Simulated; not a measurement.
# Molecular dynamics of CH₂ClNS

The input (input.yaml):

```yaml
crystal:
  periodic: [false, false, false]
  atoms:
    - { symbol: "N", position_ang: [0.768584, 0.65841, -0.623925] }
    - { symbol: C, position_ang: [-0.141181, -0.131268, -0.190328] }
    - { symbol: S, position_ang: [-0.522545, -0.359054, 1.519719] }
    - { symbol: Cl, position_ang: [-1.289441, -1.212155, -1.043294] }
    - { symbol: H, position_ang: [0.831728, 0.714053, -1.672026] }
    - { symbol: H, position_ang: [0.785128, -0.596646, 1.775435] }
basis:
  gaussian: { orbitals: def2-SVP }
hamiltonian:
  xc: pbe
  dispersion: d4
md:
  timestep: 0.5
  n_steps: 100
  ensemble: nvt_nose_hoover
  temperature: 300.0
  initial_velocities: maxwell_boltzmann
  seed: 256608
  nose_hoover: { tau: 300.0, chain_length: 3 }
scf:
  lower_state_search: "off"
```

Launched with:

```bash
$ dft run input.yaml --threads 1 --pin off --max-ram 2048MiB --backend cpu --events-out ev --progress --plain --runs-dir out
```

It goes on from the last frame of an earlier run, with new velocities.

Output, in part (step lines, the closing report, with atoms numbered from 0):

```
md step     0: t =     0.00 fs  T =   300.0 K  F+E_penalty+E_count = -25894.95193411 eV  E_kin = 0.155112 eV  conserved = -25894.79682211 eV  (17 SCF iters)
md step     1: t =     0.50 fs  T =   282.6 K  F+E_penalty+E_count = -25894.94274884 eV  E_kin = 0.146107 eV  conserved = -25894.79664217 eV  (22 SCF iters)
md step     2: t =     1.00 fs  T =   266.8 K  F+E_penalty+E_count = -25894.93445732 eV  E_kin = 0.137965 eV  conserved = -25894.79649239 eV  (22 SCF iters)
md step     3: t =     1.50 fs  T =   257.2 K  F+E_penalty+E_count = -25894.92941596 eV  E_kin = 0.133006 eV  conserved = -25894.79641017 eV  (22 SCF iters)
md step     4: t =     2.00 fs  T =   256.3 K  F+E_penalty+E_count = -25894.92892726 eV  E_kin = 0.132515 eV  conserved = -25894.79641265 eV  (22 SCF iters)
md step     5: t =     2.50 fs  T =   263.9 K  F+E_penalty+E_count = -25894.93295030 eV  E_kin = 0.136453 eV  conserved = -25894.79649785 eV  (22 SCF iters)
md step     6: t =     3.00 fs  T =   277.5 K  F+E_penalty+E_count = -25894.94013260 eV  E_kin = 0.143489 eV  conserved = -25894.79664471 eV  (22 SCF iters)
md step     7: t =     3.50 fs  T =   292.7 K  F+E_penalty+E_count = -25894.94816132 eV  E_kin = 0.151350 eV  conserved = -25894.79681266 eV  (22 SCF iters)
[... lines left out ...]
Total energy: -25895.04166692 eV, -951.6252289695 hartree
Atom 0 at     0.676951     0.493830    -0.620593 Å, force     1.038910     1.107525    -1.742785 eV/Å
Atom 1 at    -0.218328    -0.219426    -0.127032 Å, force    -0.417550    -0.710926     0.256154 eV/Å
Atom 2 at    -0.422888    -0.347365     1.650747 Å, force    -0.494312     0.154604    -0.345438 eV/Å
Atom 3 at    -1.281437    -1.166580    -1.183002 Å, force    -0.482754    -0.471401     0.381126 eV/Å
Atom 4 at     0.611892     0.472172    -1.684478 Å, force     0.200078     0.146766     1.204058 eV/Å
Atom 5 at    -0.253573     1.008083     1.733281 Å, force     0.155628    -0.226569     0.246885 eV/Å
Dipole moment:    -0.067486     0.135954    -0.049617 e Å
```

The steps, from the saved trajectory:

```tsv
time (fs)	T (K)	potential energy less start (eV)	conserved less start (meV/atom)
0.0	300	0.000	0.00
1.5	257	0.023	0.07
3.0	278	0.012	0.03
4.5	309	-0.005	-0.03
6.0	290	0.005	0.06
7.5	318	-0.009	0.04
9.0	377	-0.040	-0.02
10.5	391	-0.047	0.05
12.0	439	-0.072	0.06
13.5	534	-0.121	-0.02
15.0	574	-0.142	-0.01
16.5	582	-0.145	0.06
18.0	632	-0.172	-0.02
19.5	636	-0.174	0.00
21.0	619	-0.165	0.07
22.5	672	-0.193	0.03
24.0	739	-0.228	-0.03
25.5	752	-0.234	0.05
27.0	802	-0.260	0.02
28.5	849	-0.286	-0.04
30.0	818	-0.269	0.03
31.5	798	-0.259	0.04
33.0	807	-0.264	-0.04
34.5	751	-0.236	-0.01
36.0	670	-0.194	0.05
37.5	621	-0.169	-0.03
39.0	514	-0.114	0.02
40.5	405	-0.058	0.08
42.0	382	-0.046	0.04
43.5	387	-0.050	-0.01
45.0	371	-0.041	0.07
46.5	422	-0.068	0.02
48.0	481	-0.099	-0.04
49.5	470	-0.093	0.03
```

The run went to its last step. The conserved energy stayed within 0.083 meV per atom of its start (net change 0.041 meV per atom), so the integration is sound. The mean temperature of the second half is 102 % above the set value. A run of 0.05 ps of so small a system gives no equilibrium averages.

The same pairs are bonded in the first frame and the last. Pairs count as bonded within 1.25 times the sum of covalent radii (0.12 Å more for H–H).

Last frame:

```xyz
6
Properties=species:S:1:pos:R:3
N 0.677 0.494 -0.621
C -0.218 -0.219 -0.127
S -0.423 -0.347 1.651
Cl -1.281 -1.167 -1.183
H 0.612 0.472 -1.685
H -0.254 1.008 1.733
```

The run took 100 s on 1 thread of Arm Neoverse V2, with other jobs on the host, peak memory 0.1 GiB.
